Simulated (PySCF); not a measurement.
Gas-phase reaction: 2 CHCl2 + 2 CH3 = 2 Cl2 + C4H8 (1-butene)

Energies from PySCF, thermal terms from the rigid-rotor harmonic-oscillator model, ideal gas at 1 bar. † marks an energy on the PBE0/def2-TZVP geometry and frequencies; other levels use their own. 6-31G* has spherical d functions here. Open shells (unrestricted): CHCl2 (multiplicity 2), CH3 (multiplicity 2); the rest are closed-shell singlets. B3LYP is the form with VWN-RPA correlation. CHCl2: computed as isolated molecules; such fragments, hydroxides, amides, oligomers or adducts are transient or little studied in the gas.

| level | ΔH°(298 K), kJ |
|---|---|
| B3LYP/6-31G* | -417 |
| B3LYP/def2-TZVP† | [?] |
| HF/def2-TZVP† | [?] |
| M06-2X/def2-TZVP† | [?] |
| PBE/def2-SVP | -444 |
| ωB97X-V/def2-TZVP† | -449 |

Q: What belongs in the gaps?

A: 
- B3LYP/def2-TZVP†, ΔH°(298 K), kJ: -426
- HF/def2-TZVP†, ΔH°(298 K), kJ: -233
- M06-2X/def2-TZVP†, ΔH°(298 K), kJ: -468
